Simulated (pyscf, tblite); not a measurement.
**Routes from HO–Al(F)–F + HF**

Candidate steps break at most two bonds and form at most two. Each was searched with GFN2-xTB (tblite) first. PySCF, gas phase, ωB97X-D3(BJ)/def2-SVP geometries. MP2 and CC: frozen core, UHF for open shells. ΔMP2 is the change of the MP2 total energy from the triple- to the quadruple-zeta basis. Energies: CCSD(T)/def2-TZVPP + ΔMP2(QZVPP), kJ/mol, from the separated reactants, singlet surface; ΔG‡ with ideal gas, 1 atm, RRHO with modes under 100 cm⁻¹ raised to 100, one conformer, R ln 2 for chiral ones without a mode under 150 cm⁻¹.

```
products                                                              type    ΔE‡   ΔE  ΔG‡ 298 K  ΔG‡ 900 K  ν‡ (cm⁻¹)
---------------  ---------------------------------------------------------  -----  ---  ---------  ---------  ---------
HO–Al(F)–F + HF  four-centre exchange (Al–F, F–H broken, Al–F, F–H formed)  -39.8  0.0          –          –       514i
HO–Al(F)–F + HF    four-centre exchange (H–O, F–H broken, H–O, F–H formed)  155.1  0.0      186.9      272.7      2147i
```

A dash marks a saddle under its separated products, where this table gives no free-energy barrier. Row 1: On the reactant side the descent ends in an adduct with a Al–F contact, 64.9 kJ/mol under the separated species and 17.1 kJ/mol under the saddle at ωB97X-D3(BJ)/def2-TZVP. On the product side the descent ends in an adduct with a Al–F contact, 65.0 kJ/mol under the separated species and 17.2 kJ/mol under the saddle at ωB97X-D3(BJ)/def2-TZVP. Row 2: On the reactant side the descent ends in a complex, 33.0 kJ/mol under the separated species and 175.2 kJ/mol under the saddle at ωB97X-D3(BJ)/def2-TZVP. On the product side the descent ends in a complex (not fully relaxed), 32.5 kJ/mol under the separated species and 174.7 kJ/mol under the saddle at ωB97X-D3(BJ)/def2-TZVP. 

Candidates for which no direct saddle was found, with how the search ended (this doesn't prove that none exists):
- HO–AlH–F + F–F: products over 85 kcal/mol up at GFN2-xTB; not searched further

Plain bond fissions and candidates not yet searched are not listed, and one of them may be faster. Each barrier is that of the saddle found; lower ones may exist. The CCSD(T) − MP2 part came from the unnamed code, without density fitting, on the same reference.
